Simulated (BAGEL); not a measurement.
# AlNH3 (SMILES [NH2][AlH]) at UHF/cc-pVTZ (density fitting with qzvpp-jkfit)

What is the energy change on altering one bond length of AlNH3 at UHF/cc-pVTZ (density fitting with qzvpp-jkfit)? 

The results are computed with BAGEL 1.2.2.

**1. Starting point**

AlNH3: 5 atoms, total charge 0, spin state doublet. SMILES: `[NH2][AlH]`. The coordinates come from a PBE0-D4/def2-TZVP relaxation. This is one conformer, not always the lowest.

Bond lengths: N1–Al2 1.774 Å, N1–H3 1.007 Å, N1–H4 1.009 Å, Al2–H5 1.604 Å. Angles: N1–Al2–H5 115.7°, Al2–N1–H3 125.4°, Al2–N1–H4 124.3°, H3–N1–H4 110.2°.

**2. A single-point energy at UHF/cc-pVTZ (density fitting with qzvpp-jkfit)**

input.json

```json
{ "bagel" : [

{
  "title" : "molecule",
  "basis" : "cc-pvtz.json",
  "df_basis" : "qzvpp-jkfit",
  "angstrom" : true,
  "geometry" : [
    { "atom" : "N", "xyz" : [   -0.116600,   -0.660800,    0.175100 ] },
    { "atom" : "Al", "xyz" : [    0.836600,    0.833900,    0.120800 ] },
    { "atom" : "H", "xyz" : [    0.148500,   -1.505300,    0.655500 ] },
    { "atom" : "H", "xyz" : [   -1.010300,   -0.782800,   -0.277400 ] },
    { "atom" : "H", "xyz" : [    0.191800,    2.041400,   -0.715400 ] }
  ]
},
{
  "title" : "uhf",
  "nopen" : 1
},
{
  "title" : "print",
  "file" : "orbitals.molden",
  "orbitals" : true
}

]}
```

The basis set cc-pVTZ is read from a file made from the Basis Set Exchange's data (not shown).

Command:

```
BAGEL_NUM_THREADS=1 BAGEL input.json > input.out
```

Log:

```text
* using 1 threads per process

  ===============================================================
  ===============================================================

  *** Geometry ***

  { "atom" : "N", "xyz" : [     -0.220342,     -1.248731,      0.330891 ] },
  { "atom" : "Al", "xyz" : [      1.580945,      1.575843,      0.228279 ] },
  { "atom" : "H", "xyz" : [      0.280624,     -2.844605,      1.238715 ] },
  { "atom" : "H", "xyz" : [     -1.909190,     -1.479278,     -0.524210 ] },
  { "atom" : "H", "xyz" : [      0.362449,      3.857687,     -1.351910 ] },

  Number of auxiliary basis functions:      259

  Since a DF basis is specified, we compute 2- and 3-index integrals:
    o Being stored without compression. Storage requirement is 0.023 GB

  Number of basis functions:      106
  Number of electrons      :       23

    * METHOD: MOLECULE                             0.10

  *** Open-shell HF ***

  === Nuclear Repulsion ===
    46.2350920341

      * DIIS with orbital gradients will be used.

  === UHF iteration (cc-pvtz.json) ===
      0       -297.88539552          0.05044480           0.05
      1       -298.02961001          0.03874020           0.06
      2       -298.09454127          0.02437828           0.06
      3       -298.14223481          0.00160531           0.06
      4       -298.14341727          0.00047504           0.06
      5       -298.14362440          0.00017003           0.06
      6       -298.14367933          0.00005734           0.05
      7       -298.14369050          0.00002417           0.06
      8       -298.14369328          0.00001062           0.05
      9       -298.14369380          0.00000391           0.06
     10       -298.14369381          0.00000248           0.06
     11       -298.14369382          0.00000086           0.06
     12       -298.14369382          0.00000022           0.06
     13       -298.14369382          0.00000010           0.06
     14       -298.14369382          0.00000005           0.06
     15       -298.14369382          0.00000002           0.06
     16       -298.14369382          0.00000001           0.06
    * SCF iteration converged.

    * S^2 (UHF) is 0.7550

    * Permanent dipole moment:
           (    0.082925,     0.416153,    -0.117139) a.u.

    * METHOD: UHF                                  1.04

    * METHOD: PRINT                                0.03

  ===============================================================
```

Run time: 1.4 s. Hardware: 1 thread of Arm Neoverse V1, shared host.

**3. The distorted shape, same level**

input.json

```json
{ "bagel" : [

{
  "title" : "molecule",
  "basis" : "cc-pvtz.json",
  "df_basis" : "qzvpp-jkfit",
  "angstrom" : true,
  "geometry" : [
    { "atom" : "N", "xyz" : [       0.399227,      -1.626775,       0.844043 ] },
    { "atom" : "Al", "xyz" : [       1.352427,      -0.132075,       0.789743 ] },
    { "atom" : "H", "xyz" : [       0.664327,      -2.471275,       1.324443 ] },
    { "atom" : "H", "xyz" : [      -0.494473,      -1.748775,       0.391543 ] },
    { "atom" : "H", "xyz" : [       0.191800,       2.041400,      -0.715400 ] }
  ]
},

{
  "title" : "uhf",
  "nopen" : 1
},

{
  "title" : "print",
  "file" : "orbitals.molden",
  "orbitals" : true
}

]}
```

The basis set cc-pVTZ is read from a file made from the Basis Set Exchange's data (not shown).

Command:

```
BAGEL_NUM_THREADS=1 BAGEL input.json > input.out
```

Log:

```text
* using 1 threads per process

  ===============================================================
  ===============================================================

  *** Geometry ***

  { "atom" : "N", "xyz" : [      0.754430,     -3.074159,      1.595010 ] },
  { "atom" : "Al", "xyz" : [      2.555717,     -0.249586,      1.492398 ] },
  { "atom" : "H", "xyz" : [      1.255396,     -4.670033,      2.502835 ] },
  { "atom" : "H", "xyz" : [     -0.934419,     -3.304706,      0.739909 ] },
  { "atom" : "H", "xyz" : [      0.362449,      3.857687,     -1.351910 ] },

  Number of auxiliary basis functions:      259

  Since a DF basis is specified, we compute 2- and 3-index integrals:
    o Being stored without compression. Storage requirement is 0.023 GB

  Number of basis functions:      106
  Number of electrons      :       23

    * METHOD: MOLECULE                             0.09

  *** Open-shell HF ***

  === Nuclear Repulsion ===
    43.8913451790

      * DIIS with orbital gradients will be used.

  === UHF iteration (cc-pvtz.json) ===
      0       -297.80725501          0.05044789           0.05
      1       -297.95179849          0.03920190           0.05
      2       -298.02217955          0.02501138           0.06
      3       -298.07442018          0.00159141           0.05
      4       -298.07783032          0.00062196           0.05
      5       -298.07890759          0.00022228           0.05
      6       -298.07924447          0.00007159           0.06
      7       -298.07932142          0.00004846           0.06
      8       -298.07937557          0.00003807           0.06
      9       -298.07942594          0.00002485           0.06
     10       -298.07945020          0.00001717           0.06
     11       -298.07946162          0.00000595           0.06
     12       -298.07946260          0.00000235           0.06
     13       -298.07946265          0.00000088           0.06
     14       -298.07946266          0.00000043           0.06
     15       -298.07946266          0.00000015           0.06
     16       -298.07946266          0.00000006           0.06
     17       -298.07946266          0.00000004           0.06
     18       -298.07946266          0.00000001           0.06
     19       -298.07946266          0.00000001           0.06
    * SCF iteration converged.

    * S^2 (UHF) is 0.9593

    * Permanent dipole moment:
           (    0.218509,     0.610810,    -0.117758) a.u.

    * METHOD: UHF                                  1.21

    * METHOD: PRINT                                0.03

  ===============================================================
```

Run time: 1.5 s. Hardware: 1 thread of Arm Neoverse V1, shared host.

**4. Summary of results**

Level: UHF/cc-pVTZ (density fitting with qzvpp-jkfit).

| quantity | value |
| --- | --- |
| first shape: total energy | -298.14369 Eh |
| first shape: dipole moment | 1.12 D |
| first shape: ⟨S²⟩ | 0.755 |
| distorted shape: total energy | -298.07946 Eh |
| distorted shape: dipole moment | 1.68 D |
| distorted shape: ⟨S²⟩ | 0.959 |
| energy change with the Al2–H5 bond stretched from 1.604 to 2.887 Å | 1.748 eV |

With the Al2–H5 bond stretched from 1.604 to 2.887 Å the energy rises by 1.75 eV (40 kcal/mol). The first shape isn't relaxed at this level, so the change isn't measured from a minimum. ⟨S²⟩ (distorted shape) is 0.96 where a pure doublet has 0.75: the reference is spin-contaminated.
